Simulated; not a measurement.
Two isomers of C3H3F3: A = `FC1CC1(F)F`, B = `F[C@H]1[C@H](F)[C@H]1F`.

Gas-phase electronic energies from the program, PBE0-D4/def2-TZVP geometries. CCSD(T)/CBS is the MP2 limit (def2-TZVPP, def2-QZVPP) plus CCSD(T) − MP2 in def2-TZVPP, frozen cores. DFT in def2-TZVPP. B3LYP here is the variant with VWN-RPA as its local correlation; programs differ in this.

Q: Which is lower in electronic energy at CCSD(T)/CBS, and by how much? (Best estimate.)

A: The calculation gave: A, by 9.2 kcal/mol.

Q: Give E(B) − E(A) in kcal/mol with PBE0-D4, B3LYP-D4, r2SCAN-D4, B2PLYP, MP2/def2-TZVPP, PBE-D4, CCSD(T)/def2-TZVPP. (An estimate is asked.)

A: the program gave: PBE0-D4 9.4, B3LYP-D4 8.6, r2SCAN-D4 10.1, B2PLYP 9.0, MP2/def2-TZVPP 9.8, PBE-D4 9.1, CCSD(T)/def2-TZVPP 9.4. None reverses the order clearly.

Q: Does the order hold for the free energy at 298.15 K (harmonic terms from PBE0-D4)? (Estimate.)

A: The calculation gave: Yes: G(B) − G(A) = +9.2 kcal/mol.

Largest T1 diagnostic: 0.011.

Leaving LDA and LC-ωPBE aside and taking each functional with its dispersion term where it has one, the values, not all of them listed here, spread over 1.8 kcal/mol, from BLYP-D4 to r2SCAN0-D4. LDA lies +1.5 kcal/mol from PBE without D4. At CCSD(T), def2-SVP lies +1.1 kcal/mol from the extrapolated value and def2-TZVPP +0.2 kcal/mol.

Wall times of runs on species here (9 atoms): BLYP-D4/def2-TZVPP single point (2 runs), 1.2 to 1.6 s each; B3LYP-D4/def2-TZVPP single point (2 runs), 2.5 to 3.2 s each; CCSD(T)/def2-SVP single point (2 runs), 4.3 to 5.5 s each; CCSD(T)/def2-TZVPP single point (2 runs), 1.9 to 2.5 min each. They ran on 4 threads of Arm Neoverse V1 or Arm Neoverse V2. The hosts were shared with other jobs. The program was a development build.
